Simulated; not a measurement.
C5H8 can be A, `C1=CCCC1`, or B, `C=C=C(C)C`.

Isolated molecules relaxed with PBE0-D4/def2-TZVP; ΔE leaves out vibrations. CCSD(T)/CBS adds triple-zeta CCSD(T) − MP2 to the extrapolated MP2 energy (def2 sets, frozen cores). DFT in def2-TZVPP.

A:

```xyz
13

C     0.715    0.060    1.145
C     1.130   -0.725    0.157
C     0.263   -0.596   -1.061
C    -0.969    0.155   -0.530
C    -0.502    0.850    0.760
H     1.208    0.165    2.105
H     2.012   -1.354    0.191
H     0.005   -1.561   -1.507
H     0.786   -0.027   -1.841
H    -1.391    0.850   -1.258
H    -1.750   -0.569   -0.283
H    -1.273    0.854    1.536
H    -0.233    1.900    0.586
```

B:

```xyz
13

C     0.041    1.981   -1.354
C     0.019    0.907   -0.619
C    -0.004   -0.170    0.116
C    -1.286   -0.708    0.681
C     1.252   -0.928    0.437
H    -0.067    1.931   -2.433
H     0.169    2.966   -0.914
H    -1.459   -1.731    0.330
H    -2.140   -0.095    0.397
H    -1.234   -0.750    1.774
H     1.178   -1.959    0.076
H     1.402   -0.978    1.521
H     2.128   -0.465   -0.013
```

Problem. Which is lower in electronic energy at CCSD(T)/CBS, and by how much? (An estimate is asked.)

Solution. Computed: A, by 24.6 kcal/mol.

Problem. Give E(B) − E(A) in kcal/mol with LDA (SPW92), PBE0-D4, B2PLYP, r2SCAN-D4, PBE-D4, BLYP-D4, HF/def2-TZVPP. (Estimate.)

Solution. Computed: LDA (SPW92) 27.0, PBE0-D4 25.6, B2PLYP 21.4, r2SCAN-D4 22.0, PBE-D4 21.8, BLYP-D4 16.3, HF/def2-TZVPP 22.3. None reverses the order clearly.

Problem. Does the order hold for the free energy at 298.15 K (harmonic terms from PBE0-D4)? (An estimate is asked.)

Solution. Computed: Yes: G(B) − G(A) = +20.8 kcal/mol.

Largest T1 diagnostic: 0.011.

From r2SCAN to r2SCAN0 (25 % exact exchange), in def2-TZVPP and without D4, E(B) − E(A) moves by +3.1 kcal/mol. In def2-TZVPP, CCSD(T) changes the Hartree–Fock value by +2.3 kcal/mol (the triples alone add −0.4 kcal/mol) and MP2 changes it by +4.1 kcal/mol.

Wall times of runs on species here (13 atoms): BLYP-D4/def2-TZVPP single point (2 runs), 2.2 to 2.3 s each; PBE-D4/def2-TZVPP single point (2 runs), 2.6 s each; PBE0-D4/def2-TZVPP single point (2 runs), 2.9 to 3 s each; PBE0-D4/def2-TZVP relaxation (2 runs), 21 s each; PBE0-D4/def2-TZVP vibrational analysis (2 runs), 2.7 to 2.8 min each; CCSD(T)/def2-TZVPP single point (2 runs), 2.8 to 3.2 min each. They ran on 4 threads of Arm Neoverse V1. The hosts were shared, so the times are rough. The program was a development build.
